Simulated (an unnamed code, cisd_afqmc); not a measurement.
Species: CH₂O, charge 0, singlet. CH2O (formaldehyde, SMILES O=C).
wB97X-D3(BJ)/def2-SVP geometry:
```
C
O 1 1.1994
H 1 1.1191 2 122.38
H 1 1.1191 3 115.24 2 -180.00
```

Total energies in cc-pVDZ, 12 correlated electrons, 2 frozen orbitals. Radicals and triplets start from unrestricted determinants; spin-orbit coupling is neglected. Cores are frozen in correlated methods. No relativity. AFQMC is phaseless with a CISD trial state; ± is one standard error, without the phaseless bias. Outlying blocks are dropped, and bars are widened where a walk drifts. Over all cases where full CI ran beside it in this data, AFQMC minus full CI had a median of +0.1 mEh and passed +0.4 mEh in a tenth of the cases.

```csv
method,program,energy (Eh),minus AFQMC/CISD (mEh)
HF,unnamed code,-113.87620,343.4 ± 0.3
MP2,unnamed code,-114.19281,26.8 ± 0.3
CCSD,unnamed code,-114.20872,10.9 ± 0.3
CCSD(T),unnamed code,-114.21862,1.0 ± 0.3
AFQMC/CISD,cisd_afqmc,-114.2196 ± 0.0003,0.0
```

The unnamed code is a quantum-chemistry and plane-wave program.
